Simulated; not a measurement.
Ligand exchange: BH2F + SiH2(CH3)(OH) → BH2(OH) + SiH2(CH3)F

Species: BH2F `BF`, singlet; SiH2(CH3)(OH), singlet; BH2(OH), singlet; SiH2(CH3)F, singlet. The partners trade F for OH: B–F and Si–OH bonds give way to B–OH and Si–F.

Shapes, held fixed at every level: PBE0-D4/def2-TZVP. Flexible molecules stand in one conformer, not always the lowest. Programs: an electronic-structure code. The zero-point and thermal change to 298 K, harmonic and unscaled (PBE0-D4/def2-TZVP), is +3.3 kJ/mol.

| level | kind | ΔH(298 K) (kJ/mol) | less CCSD(T)/CBS estimate | core time (sum over the molecules) |
| --- | --- | --- | --- | --- |
| PBE-D4/def2-TZVPP | GGA | -45.1 | -1.0 | 14 s |
| B3LYP-D4/def2-TZVPP | global hybrid | -43.7 | +0.4 | 19 s |
| BHLYP-D4/def2-TZVPP | global hybrid | -42.5 | +1.6 | 19 s |
| wB97M-V/def2-TZVPP | range-separated hybrid | -44.1 | 0.0 | 41 s |
| wB97X-V/def2-TZVPP | range-separated hybrid | -43.3 | +0.8 | 33 s |
| B2PLYP/def2-TZVPP | double hybrid | -44.2 | -0.1 | 19 s |
| MP2/def2-SVP | perturbation theory | -47.5 | -3.4 | – |
| CCSD(T)/CBS estimate | coupled cluster or CI | -44.1 | 0.0 | 5 min |

The highest level, CCSD(T)/CBS estimate, gives ΔH(298 K) = -44.1 kJ/mol; the levels span -47.5 to -42.5. The column of differences is taken from that level and isn't an error. No measured value is set beside it here. The CBS estimate extrapolates MP2 from def2-TZVPP and def2-QZVPP and adds CCSD(T) − MP2 in the triple-zeta set, cores frozen. Core time is wall time times threads, on shared x86 and Arm servers, and rough.

Run times: 32 of the runs behind this (inputs of 4 to 9 atoms) needed 0.2 s to 2.1 min of wall time each (median 2.2 s), on 2 threads of AMD EPYC 7R13 (where recorded). Among them: CCSD(T)/def2-SVP single point (4 runs), 0.2 to 4.7 s each; PBE0-D4/def2-TZVP vibrational analysis (4 runs), 2.1 s to 2.1 min each. Each time covers all that its run computed. Some hosts were shared, and the program was a development build.
